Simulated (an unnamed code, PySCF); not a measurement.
Reaction (SMILES): [N]=O -> [N]=O as triplet, charge -1 (an electron is taken up)
All structures are relaxed separately with B3LYP-D3(BJ) in the unnamed code; no conformer search.

Property: adiabatic electron affinity (electronic energy difference), positive where the reaction releases energy, in eV. Cores are frozen in MP2, double hybrids, RPA and coupled cluster. Open shells: UHF or UKS. Spin-orbit coupling is left out. No relativistic terms. Anions need diffuse functions: plain sets have none, and the def2-D sets add few, on some elements no p functions. CBS(X,Y): correlation extrapolated as X^-3; Hartree-Fock from the larger set.

CCSD(T)/CBS(aug-cc-pVTZ,aug-cc-pVQZ) (unnamed code) gives 0.02 eV.

Problem. Another calculation gave 0.15 eV. Which level was it?
A) HF/def2-TZVPD (PySCF)
B) M06-L/def2-TZVPD (PySCF)
C) r2SCANh/def2-TZVPD (unnamed code)
D) TPSSh/def2-TZVPD (PySCF)

Solution. C, r2SCANh/def2-TZVPD (unnamed code). The others give 0.04 (TPSSh), -0.10 (M06-L), -0.43 (HF) eV.
